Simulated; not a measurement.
Pulling on the H1–H2 bond in H2 (multiplicity 1 held). Energies count from the point at 0.744 Å.


Restricted levels (R-, RO-) in cc, def2 and unpolarised 6-31G sets keep to the state of the molecule at rest. U- levels take the lowest unrestricted solution at each point, which mixes spins at long bonds. Active spaces are followed from rest. Full CI gives the lowest state of the spin. With two correlated electrons CCSD equals full CI. Levels need not reach the same state.

Codes used: the program with Gaussian orbitals. Values without a source in brackets are computed.

```csv
level,energy at R = 2.976 Å (kcal/mol)
R-MP2/cc-pVDZ,143.98
R-SCS-MP2/cc-pVDZ,…
U-SCS-MP2/cc-pVDZ,101.43
U-CCSD/cc-pVDZ,102.82
U-CCSD(T)/cc-pVDZ,102.82
R-CCSDT/cc-pVDZ,102.82
"FIC-MRCISD on CASSCF(2,2)/cc-pVDZ",102.77
"FIC-MRCISD+Q on CASSCF(2,2)/cc-pVDZ",102.84
FCI/cc-pVDZ,102.82
```

Q: Some entries are withheld; supply them.

A: 
- R-SCS-MP2/cc-pVDZ, energy at R = 2.976 Å (kcal/mol): 135.04

Doubts at one or more of the structures used: a restricted determinant that unrestricted orbitals would lower (R-MP2/cc-pVDZ, R-SCS-MP2/cc-pVDZ, R-CCSDT/cc-pVDZ); a spin-contaminated determinant (U-SCS-MP2/cc-pVDZ, U-CCSD/cc-pVDZ, U-CCSD(T)/cc-pVDZ); other coupled-cluster roots lie near (U-CCSD/cc-pVDZ, U-CCSD(T)/cc-pVDZ, R-CCSDT/cc-pVDZ); T1 above 0.05 (U-CCSD/cc-pVDZ, U-CCSD(T)/cc-pVDZ, R-CCSDT/cc-pVDZ).
